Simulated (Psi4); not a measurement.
# NO (nitric oxide): UMP2/6-311+G(d,p) (density fitting with cc-pvtz-jkfit, density fitting for correlation, sweep point 4)

Aim: the vertical ionisation energy of NO (nitric oxide) at UMP2/6-311+G** (density fitting with cc-pvtz-jkfit, density fitting for correlation, sweep point 4), from 2 runs. 

Program for the calculation: Psi4 1.11.

2 further runs of the same task are left out: 2 set aside as unsound or not needed.

## 1. The structure to begin with

The species is NO (2 atoms), meant as a doublet with charge 0. As SMILES, `[N]=O`. Geometry: relaxed at PBE0-D4/def2-TZVP.

Bond lengths: N1–O2 1.140 Å.

## 2. A single-point energy at UMP2/6-311+G(d,p) (density fitting with cc-pvtz-jkfit, density fitting for correlation, sweep point 4)

Input file no.py:

```python
import psi4

psi4.set_memory('1600 MB')
psi4.set_num_threads(1)
psi4.core.set_output_file('output.dat', False)

geom = psi4.geometry("""
0 2
N     -0.483620     0.177030    -0.243990
O      0.483620    -0.177030     0.243990
symmetry c1
""")

psi4.set_options({
    'basis': '6-311+G**',
    'reference': 'uhf',
    'puream': True,
    'scf_type': 'df',
    'num_frozen_docc': 2,
    'df_basis_scf': 'cc-pvtz-jkfit',
    'maxiter': 100,
})

result = psi4.energy('mp2', molecule=geom)
print(f'total energy {result:.8f} hartree = {result * 27.211386:.5f} eV')
```

Started as:

```bash
$ python no.py
```

output.dat:

```text
[...]
  Running in c1 symmetry.
[...]
  Nuclear repulsion =   26.000310596404550
[...]
  Multiplicity = 2
[...]
  Nalpha       = 8
  Nbeta        = 7
[...]
    Number of basis functions: 44
[...]
   @DF-UHF iter   1:  -129.26188372823700   -7.31991e-01   4.94083e-03 ADIIS/DIIS
[...]
   @DF-UHF iter  17:  -129.28491428279460   -2.04636e-12   7.61118e-09 DIIS
[...]
   @S^2 Observed:                7.849929704E-01
[...]
    Orbital Energies [Eh]
    ---------------------
    Alpha Occupied:
       1A    -20.704598     2A    -15.736689     3A     -1.632241
       4A     -0.969803     5A     -0.798220     6A     -0.705157
       7A     -0.656357     8A     -0.424288
    Alpha Virtual:
       9A      0.074376    10A      0.113325    11A      0.157792
      12A      0.164676    13A      0.173967    14A      0.259132
      15A      0.284667    16A      0.300639    17A      0.427784
      18A      0.615403    19A      0.894040    20A      0.927665
      21A      0.961707    22A      1.190926    23A      1.230675
      24A      1.265331    25A      1.273658    26A      1.737284
[...]
  @DF-UHF Final Energy:  -129.28491428279460
   => Energetics <=
    Nuclear Repulsion Energy =             26.0003105964045496
    One-Electron Energy =                -228.1200741355164041
    Two-Electron Energy =                  72.8348492563172556
    Total Energy =                       -129.2849142827946025
  UHF NO Occupations:
  HONO-2 :    6  A 1.9967763
  HONO-1 :    7  A 1.9877721
[...]
 Multipole Moments:
 ------------------------------------------------------------------------------------
     Multipole            Electronic (a.u.)      Nuclear  (a.u.)        Total (a.u.)
 ------------------------------------------------------------------------------------
 L = 1.  Multiply by 2.5417464519 to convert [e a0] to [Debye]
 Dipole X            :          0.0000000            0.0000000            0.0000000
 Dipole Y            :          0.0000000            0.0000000            0.0000000
 Dipole Z            :         -0.1135517            0.0043215           -0.1092302
 Magnitude           :                                                    0.1092302
[...]
```

The script printed:

```text
total energy -129.62484348 hartree = -3527.27165 eV
```

Run time: 2.9 s. Hardware: 1 thread of Intel Xeon at 2.70GHz, shared host; peak memory 0.19 GiB.

## 3. The singlet cation at the same level

Input file calc.py:

```python
import psi4

psi4.set_memory('1600 MB')
psi4.set_num_threads(1)
psi4.set_output_file('run.log', False)

geom = psi4.geometry("""
1 1
N     -0.483620     0.177030    -0.243990
O      0.483620    -0.177030     0.243990
units angstrom
symmetry c1
""")

psi4.set_options({
    'basis': '6-311+G**',
    'reference': 'rhf',
    'puream': True,
    'scf_type': 'df',
    'num_frozen_docc': 2,
    'df_basis_scf': 'cc-pvtz-jkfit',
})

e_tot = psi4.energy('mp2')
print('E =', round(e_tot, 9))
```

Started as:

```bash
$ python calc.py
```

run.log:

```text
[...]
  Running in c1 symmetry.
[...]
  Nuclear repulsion =   26.000310596404550
[...]
  Multiplicity = 1
[...]
  Nalpha       = 7
  Nbeta        = 7
[...]
    Number of basis functions: 44
[...]
   @DF-RHF iter   1:  -128.84045493020574   -3.10563e-01   8.88640e-03 DIIS/ADIIS
[...]
   @DF-RHF iter  10:  -128.91304501457509   -4.26326e-13   2.47526e-09 DIIS
[...]
    Orbital Energies [Eh]
    ---------------------
    Doubly Occupied:
       1A    -21.213776     2A    -16.269241     3A     -2.080207
       4A     -1.360555     5A     -1.130299     6A     -1.103374
       7A     -1.103374
[...]
  @DF-RHF Final Energy:  -128.91304501457509
   => Energetics <=
    Nuclear Repulsion Energy =             26.0003105964045496
    One-Electron Energy =                -221.3050630338913152
    Two-Electron Energy =                  66.3917074229116793
    Total Energy =                       -128.9130450145750899
[...]
 Multipole Moments:
 ------------------------------------------------------------------------------------
     Multipole            Electronic (a.u.)      Nuclear  (a.u.)        Total (a.u.)
 ------------------------------------------------------------------------------------
 L = 1.  Multiply by 2.5417464519 to convert [e a0] to [Debye]
 Dipole X            :          0.0000000            0.0000000            0.0000000
 Dipole Y            :          0.0000000            0.0000000            0.0000000
 Dipole Z            :         -0.3805142            0.0043215           -0.3761926
 Magnitude           :                                                    0.3761926
[...]
```

Standard output:

```text
E = -129.302740191
```

Run time: 3 s. Hardware: 1 thread of Intel Xeon at 2.70GHz, shared host; peak memory 0.19 GiB.

## 4. Results

Level: UMP2/6-311+G** (density fitting with cc-pvtz-jkfit, density fitting for correlation, sweep point 4), 2 core orbitals frozen.

| quantity | value |
| --- | --- |
| doublet NO: total energy | -129.62484 Eh |
| doublet NO: HOMO energy (Hartree–Fock orbitals) (highest over α and β) | -11.55 eV |
| doublet NO: LUMO energy (Hartree–Fock orbitals) (lowest over α and β) | 2.02 eV |
| doublet NO: correlation energy (2 core orbitals frozen) | -339.9 mEh |
| doublet NO: ⟨S²⟩ of the reference determinant | 0.785 |
| singlet cation: total energy | -129.30274 Eh |
| singlet cation: HOMO energy (Hartree–Fock orbitals) | -30.02 eV |
| singlet cation: LUMO energy (Hartree–Fock orbitals) | -8.80 eV |
| singlet cation: HOMO–LUMO gap (Hartree–Fock orbitals) | 21.23 eV |
| singlet cation: correlation energy (2 core orbitals frozen) | -389.7 mEh |
| vertical ionisation energy (to the singlet cation) | 8.765 eV |

In words: The vertical ionisation energy comes to 8.76 eV (846 kJ/mol). 
